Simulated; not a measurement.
Reaction: CH5N (methanamine, SMILES NC) + H+ → CH6N+ (SMILES C[NH3+])
Each species at its own B3LYP-D3(BJ)/def2-TZVP minimum.

Quantity: proton affinity (enthalpy at 298 K, B3LYP-D3(BJ) rigid-rotor harmonic-oscillator terms), positive where energy is released, in kcal/mol. Open shells are spin-unrestricted; no spin-orbit coupling. CBS(X,Y): correlation extrapolated as X^-3, Hartree-Fock from the larger set (Q,5: extrapolated as (X+1)exp(-9√X)). A bracket is a step between two methods taken in the basis named. Functionals run without relativity, which enters their misses. 'core' is core correlation in cc-pwCVTZ, 'X2C' scalar relativity in cc-pVTZ-DK, both at CCSD(T).

From measured enthalpies of formation at 298 K: 215.0 kcal/mol (Active Thermochemical Tables 1.112 (ions: stationary electron), as tabulated in the package chemicals). The calculations leave out spin-orbit terms.

Task: What does PBE/def2-TZVPD give here, and how do the other levels compare?

Result: PBE gives 213.1 kcal/mol, 1.9 kcal/mol below it. Errors of the others: r2SCAN/def2-TZVPD 0.1; B3LYP/def2-TZVPD -0.9; PBE0/def2-TZVPD 0.2; wB97M-V/def2-TZVPD -3.2; CCSD(T)/CBS(cc-pVQZ,cc-pV5Z) + core + X2C -0.2; CCSD(T)/CBS(cc-pVQZ,cc-pV5Z) + [CCSDT(Q) - CCSD(T)]/cc-pVDZ + core + X2C -0.3 kcal/mol. Nearer than PBE: r2SCAN/def2-TZVPD, B3LYP/def2-TZVPD, PBE0/def2-TZVPD, CCSD(T)/CBS(cc-pVQZ,cc-pV5Z) + core + X2C, CCSD(T)/CBS(cc-pVQZ,cc-pV5Z) + [CCSDT(Q) - CCSD(T)]/cc-pVDZ + core + X2C.
